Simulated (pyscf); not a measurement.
H₃C–CH₂–N(CH₂–CH₃)–Ti(NH₂)(NH₂)–NH₂ (SMILES CC[N](CC)[Ti]([NH2])([NH2])[NH2]) + NH₃ (SMILES N) → H₂N–Ti(NH₂)(NH₂)–NH₂ (SMILES [NH2][Ti]([NH2])([NH2])[NH2]) + H₃C–CH₂–NH–CH₂–CH₃ (SMILES CCNCC) (four-centre exchange; singlet surface; N–Ti, H–N broken, N–Ti, H–N formed). Structures and frequencies: ωB97X-D3(BJ)/def2-SVP in PySCF. Energies in kcal/mol from the separated reactants.

| level | barrier | reaction energy |
|---|---|---|
| ωB97X-D3(BJ)/def2-TZVP | 8.2 | +3.9 |
| PBE/def2-TZVP | 10.9 | +0.9 |
| r²SCAN/def2-TZVP | 8.9 | +2.5 |
| PBE0-D3(BJ)/def2-TZVP | 7.9 | +3.2 |
| ωB97M-D3(BJ)/def2-TZVP | … | +2.0 |
| HF/def2-TZVP | … | … |

Q: Fill in the missing entries.

A: 
- ωB97M-D3(BJ)/def2-TZVP, barrier: 9.3
- HF/def2-TZVP, barrier: 23.1
- HF/def2-TZVP, reaction energy: -6.6

The functionals in the table span 3.1 kcal/mol in this barrier, from PBE0-D3(BJ) to PBE. On the reactant side the descent ends in an adduct with a N–Ti contact, 10.2 kcal/mol under the separated species and 18.4 kcal/mol under the saddle at ωB97X-D3(BJ)/def2-TZVP. On the product side the descent ends in an adduct with a N–Ti contact, 9.3 kcal/mol under the separated species and 13.5 kcal/mol under the saddle at ωB97X-D3(BJ)/def2-TZVP. What is counted as formed (N–Ti) is already present as a longer contact in the reactant adduct; forming that adduct is a step of its own. What is counted as broken (N–Ti) persists as a longer contact in the product adduct; parting that adduct is a step of its own. H₃C–CH₂–NH–CH₂–CH₃ lies 6.7 kcal/mol over its isomer H₃C–CH(CH₃)–CH₂–NH₂, and others may lie lower still (electronic energy, ωB97M-D3(BJ)). One saddle was located; it need not be the lowest between these sides.
